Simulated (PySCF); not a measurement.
**Functional dependence of a UV spectrum**

Bicyclo[2.1.0]pentane, C5H8.
Geometry (PBE0-D3(BJ)/def2-SVP, Å), atoms numbered from 1 in this order:
```
atom  x, y, z in Å
C1    -0.9351   -0.5720   -0.5910
C2    -0.9916    0.6748    0.3340
C3     0.5196    0.8257    0.1968
C4     1.2049   -0.4245    0.6471
C5     0.5752   -0.3968   -0.7087
H6    -1.2768   -1.5301   -0.1649
H7    -1.4631   -0.4073   -1.5409
H8    -1.5507    1.5041   -0.1221
H9    -1.3686    0.5232    1.3592
H10    1.0577    1.7727    0.1021
H11    0.7678   -1.0362    1.4466
H12    2.2974   -0.3844    0.6595
H13    1.1634   -0.5491   -1.6177
```

Linear-response calculations in the def2-SVPD basis (PySCF; singlets by full response, triplets Tamm–Dancoff, core orbitals frozen in the response; HF means time-dependent Hartree–Fock). 'Strongest' is the level of largest summed f among the singlets computed (10 roots, of which the last may lack a degenerate partner); it can jump between rows when another state enters that window. S1 is the lowest singlet of each run and needn't be the same state throughout; f(S1) is that of one state. Geometry: PBE0-D3(BJ)/def2-SVP; no solvent, vibrations or thermal averaging.

```json
{"functional": "LDA", "kind": "LDA", "S1 (eV)": "6.55", "f(S1)": "0.010", "strongest (eV)": "7.14", "T1 (eV)": "6.47", "HOMO (eV)": "-6.28", "gap (eV)": "6.53", "ionisation energy, ΔSCF (eV)": "9.56"}
{"functional": "PBE", "kind": "GGA", "S1 (eV)": "6.46", "f(S1)": "0.009", "strongest (eV)": "7.07", "T1 (eV)": "6.36", "HOMO (eV)": "-6.15", "gap (eV)": "6.44", "ionisation energy, ΔSCF (eV)": "9.37"}
{"functional": "PBE0", "kind": "global hybrid, 25% exact exchange", "S1 (eV)": "7.14", "f(S1)": "0.006", "strongest (eV)": "7.76", "T1 (eV)": "7.01", "HOMO (eV)": "-7.38", "gap (eV)": "8.36", "ionisation energy, ΔSCF (eV)": "9.50"}
{"functional": "BHandHLYP", "kind": "global hybrid, 50% exact exchange", "S1 (eV)": "7.50", "f(S1)": "0.004", "strongest (eV)": "8.17", "T1 (eV)": "7.37", "HOMO (eV)": "-8.52", "gap (eV)": "9.97", "ionisation energy, ΔSCF (eV)": "9.47"}
{"functional": "CAM-B3LYP", "kind": "range-separated hybrid", "S1 (eV)": "7.31", "f(S1)": "0.003", "strongest (eV)": "7.98", "T1 (eV)": "7.18", "HOMO (eV)": "-8.75", "gap (eV)": "10.36", "ionisation energy, ΔSCF (eV)": "9.60"}
{"functional": "wB97X-D", "kind": "range-separated hybrid", "S1 (eV)": "7.59", "f(S1)": "0.003", "strongest (eV)": "8.25", "T1 (eV)": "7.50", "HOMO (eV)": "-9.24", "gap (eV)": "11.85", "ionisation energy, ΔSCF (eV)": "9.53"}
{"functional": "LC-wPBE", "kind": "range-separated hybrid", "S1 (eV)": "8.04", "f(S1)": "0.001", "strongest (eV)": "8.76", "T1 (eV)": "7.77", "HOMO (eV)": "-10.11", "gap (eV)": "12.79", "ionisation energy, ΔSCF (eV)": "9.70"}
{"functional": "HF", "kind": "Hartree–Fock", "S1 (eV)": "8.29", "f(S1)": "0.002", "strongest (eV)": "9.06", "T1 (eV)": "7.81", "HOMO (eV)": "-10.25", "gap (eV)": "13.17", "ionisation energy, ΔSCF (eV)": "not settled"}
```

What does B3LYP (global hybrid, 20% exact exchange) give?

S1 (eV) 6.88, f(S1) 0.007, strongest (eV) 7.50, T1 (eV) 6.78, HOMO (eV) -7.17, gap (eV) 7.85, ionisation energy, ΔSCF (eV) 9.52. S1 runs from 6.46 eV (PBE) to 8.29 eV (HF), a spread of 1.82 eV, while the orbital gap spreads over 6.7 eV. Along PBE (0%), B3LYP (20%), PBE0 (25%), BHandHLYP (50%), HF (100%) S1 rises with the share of exact exchange. −ε(HOMO) comes closest to its own ΔSCF ionisation energy with wB97X-D (-0.29 eV) and misses most with LDA (-3.28 eV). 'Not settled' means that the ion's SCF failed to converge or may have ended in another state than the lowest.

Timing: 9 timed runs behind this (inputs of 13 atoms) took 17 s to 1.9 min of wall time each (median 79 s), on one thread of Arm Neoverse N1 (where recorded). Of these: TDDFT HF/def2-SVPD, 17 s; TDDFT LDA/def2-SVPD, 58 s; TDDFT BHandHLYP/def2-SVPD, 77 s; TDDFT B3LYP/def2-SVPD, 83 s; TDDFT PBE/def2-SVPD, 87 s; TDDFT LC-wPBE/def2-SVPD, 1.9 min. This isn't a like-for-like benchmark. Some hosts were shared with other jobs, which can slow a run.
